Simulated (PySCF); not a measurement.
Geometry:
```tsv
atom	x (Å)	y (Å)	z (Å)
C1	-1.199	-0.156	0.385
C2	-0.095	0.310	-0.513
C3	1.288	-0.060	-0.073
S4	-0.377	1.167	-1.867
H5	-1.032	0.204	1.415
H6	-1.198	-1.259	0.440
H7	-2.178	0.187	0.030
H8	2.038	0.226	-0.821
H9	1.521	0.446	0.880
H10	1.356	-1.143	0.128
```

Geometry: PBE0-D3(BJ)/def2-SVP; GIAO absolute shieldings from PySCF 2.14.0 with density-fitted response routines, gas phase, non-relativistic, averaged over equivalent atoms.

At PBE0/pcSseg-1 (105 basis functions, 8.7 s wall time on 1 thread of an Arm Neoverse V2, shared host):
| atoms | σ (ppm) |
| --- | --- |
| C2 | -86.1 |
| C1/C3 | 141.1 |
| S4 | -514.2 |
| H5/H6/H7/H8/H9/H10 | 28.40 |

Task: Estimate the result of repeating the calculation with KT3/pcSseg-2.

Result: 
| atoms | σ at KT3/pcSseg-2 | change |
| --- | --- | --- |
| C2 | -74.1 | +12.0 |
| C1/C3 | 138.5 | -2.6 |
| S4 | -366.0 | +148.2 |
| H5/H6/H7/H8/H9/H10 | 28.37 | -0.03 |

The largest change is at S4 (thione sulfur). Cost: 235 basis functions, 24 s wall time on 1 thread of an Arm Neoverse V2, shared host.
